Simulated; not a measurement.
# AlH₃SO: a reaction over two bond lengths

Program: an electronic-structure code. Level of theory: RKS wB97X-V/def2-SVP. These are calculated values, not measurements.

### 1 Reference: AlH3SO by itself

input.yaml

```yaml
crystal:
  periodic: [false, false, false]
  atoms:
    - { symbol: Al, position_ang: [-0.474655, 0.224477, 1.015892] }
    - { symbol: S, position_ang: [1.199097, 0.217098, -1.02375] }
    - { symbol: H, position_ang: [1.031503, 1.360132, 0.35395] }
    - { symbol: O, position_ang: [-1.906923, -0.492146, 0.366107] }
    - { symbol: H, position_ang: [2.108653, -0.389006, -0.206417] }
    - { symbol: H, position_ang: [-1.957675, -0.920455, -0.505783] }
basis:
  gaussian: { orbitals: def2-SVP }
hamiltonian:
  xc: { name: wB97X-V }
output:
  forces: true
relax:
  f_tol: 0.02
  max_steps: 120
  constraints: [{ distance: [1, 2] }, { distance: [0, 1] }, { distance: [0, 2] }]
  escape_saddle: false
```

Started as:

```
dft run input.yaml --threads 1 --pin off --max-ram 2560MiB --backend cpu --events-out ev --progress --plain --runs-dir out
```

**Question.** How long does this run take on 1 thread of Arm Neoverse V1, shared host, and how much memory does it need?

About 44 s, with a peak of 0.17 GiB.
